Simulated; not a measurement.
Input file:

```yaml
crystal:
  periodic: [false, false, false]
  atoms:
    - {symbol: Ge, position_ang: [0.002339, -0.257178, 2.006719]}
    - {symbol: Si, position_ang: [0.001504, -0.524933, -0.228754]}
    - {symbol: Si, position_ang: [0.049470, -0.147079, -2.488333]}
    - {symbol: H, position_ang: [-0.053312, 0.929190, 0.710368]}
basis:
  gaussian: {orbitals: STO-3G}
magnetization: {spin_polarized: false, initial_magnetization: 1}
correlation: {method: fic_mrcisd_q, electrons: outside_noble_gas, active_space: {window: {electrons: 3, orbitals: 3}, places: [1, 2]}}
```

```sh
$ dft run in.yaml --threads 1 --pin off --events-out ev --progress --plain --max-ram 2393MiB
```

Question: One thing in this input was set wrong on purpose, beside settings that are merely unusual. What is the gravest fault, and what does the program do?

Answer: Two definitions of the active space. How the run ends: refused.
```
Error: invalid value for `correlation.active_space`: name one of window, places and ras
```

Run time: the run behind this (4 atoms in its input) lasted 0.03 s of wall time on one thread of Arm Neoverse V2. The host was shared with other jobs. The program was a development build.
